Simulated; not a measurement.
C₂H₂O₃S (`C#CS(=O)(=O)O`), relaxed with RKS PBE0-D4/def2-TZVP from a PBE-D4/def2-SVP geometry. The force threshold is 0.005 eV/Å; the program also tests the step.

Total charge 0; spin multiplicity 1.

Start:

```xyz
8

C     1.808    0.964    0.426
C     0.833    0.268    0.179
S    -0.487   -0.779   -0.214
O    -0.391   -1.967    0.627
O    -0.607   -0.822   -1.677
O    -1.751    0.097    0.377
H     2.666    1.585    0.649
H    -2.070    0.653   -0.368
```

**Question.** By how much does the energy fall, and how many steps does the optimiser take? (An estimate is asked.)

**Answer.** Computed: 24.39 kJ/mol, in 8 steps, 1 of them rejected.

**Question.** Which bonds change most? (Best estimate.)

**Answer.** The program gave: S3–O6 from 1.648 to 1.580 Å; S3–O5 from 1.468 to 1.423 Å; S3–O4 from 1.458 to 1.415 Å; C2–S3 from 1.729 to 1.704 Å.

**Question.** Give the relaxed structure. (An estimate is asked.)

**Answer.** Computed: 
```xyz
8

C     1.777    0.949    0.419
C     0.824    0.263    0.175
S    -0.487   -0.758   -0.207
O    -0.390   -1.916    0.600
O    -0.596   -0.815   -1.624
O    -1.707    0.076    0.352
H     2.624    1.557    0.639
H    -2.046    0.644   -0.355
```

Wall times of runs on this molecule (8 atoms): PBE0-D4/def2-SVP single point, 0.9 s; PBE0-D4/def2-TZVP relaxation, 29 s; PBE0-D4/def2-TZVP vibrational analysis, 1.8 min. They ran on 4 threads of Arm Neoverse V1. The hosts were shared, and the program was a development build.
